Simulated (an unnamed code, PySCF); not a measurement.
Noncovalent pair: CH4 (SMILES C) (first 5 atoms) with C2H4 (SMILES C=C); geometry from B3LYP-D3(BJ)/def2-TZVP, rigid monomers moved along the line of their centres of mass till C1···H10 is 3.46 Å.
(charge 0, multiplicity 1):
| atom | x (Å) | y (Å) | z (Å) |
|---|---|---|---|
| C | -0.0239 | 0.0088 | -0.1042 |
| H | -0.3670 | 1.0058 | -0.3776 |
| H | 0.8961 | 0.0877 | 0.4735 |
| H | -0.7879 | -0.4864 | 0.4934 |
| H | 0.1627 | -0.5701 | -1.0077 |
| C | 0.2440 | -0.6337 | 4.1770 |
| C | -0.1930 | 0.6148 | 4.1067 |
| H | 0.4208 | -1.1229 | 5.1273 |
| H | 0.4430 | -1.2172 | 3.2865 |
| H | -0.3691 | 1.1026 | 3.1560 |
| H | -0.3921 | 1.1994 | 4.9968 |

Quantity: the interaction energy.

Counterpoise-corrected where a basis set is named; no monomer relaxation.

Frozen-core correlation. CBS: X⁻³ extrapolation of the correlation energy, Hartree–Fock from the larger set.

Programs: unnamed code (Gaussian orbitals); PySCF for the dispersion terms. Each number belongs to the level named beside it.

Costs are ratios of core time to PBE/def2-TZVPPD (roughly 7 s), for whole runs (searches for the state included, and forces where a run took them) on one shared machine, so rough; each difference counts from -2.7 kJ/mol (MP2/CBS(aug-cc-pVDZ, aug-cc-pVTZ) + ΔCCSD(T)/aug-cc-pVDZ, a level with limits of its own).

| level | basis functions | cost |
|---|---|---|
| PBE/def2-TZVPPD | 247 | ×1 |
| PBE-D3(BJ)/def2-TZVPPD | 247 | ×1 |
| MP2/aug-cc-pVTZ | 322 | ×1 |
| r2SCAN/def2-TZVPPD | 247 | ×1 |
| r2SCAN-D3(BJ)/def2-TZVPPD | 247 | ×1 |
| PBE0/def2-TZVPPD | 247 | ×2 |
| PBE0-D3(BJ)/def2-TZVPPD | 247 | ×2 |
| B3LYP/def2-TZVPPD | 247 | ×2 |
| B3LYP-D3(BJ)/def2-TZVPPD | 247 | ×2 |
| wB97X-V/def2-TZVPPD | 247 | ×3 |
| wB97M-V/def2-TZVPPD | 247 | ×3 |
| CCSD(T)/aug-cc-pVDZ | 141 | ×7 |

Each difference (kJ/mol): PBE/def2-TZVPPD 1.3; PBE-D3(BJ)/def2-TZVPPD -0.9; MP2/aug-cc-pVTZ 0.1; r2SCAN/def2-TZVPPD 1.3; r2SCAN-D3(BJ)/def2-TZVPPD 0.1; PBE0/def2-TZVPPD 1.6; PBE0-D3(BJ)/def2-TZVPPD -0.6; B3LYP/def2-TZVPPD 3.2; B3LYP-D3(BJ)/def2-TZVPPD 0.0; wB97X-V/def2-TZVPPD 0.0; wB97M-V/def2-TZVPPD 0.3; CCSD(T)/aug-cc-pVDZ 0.3.

The unnamed code is a quantum-chemistry and plane-wave program.
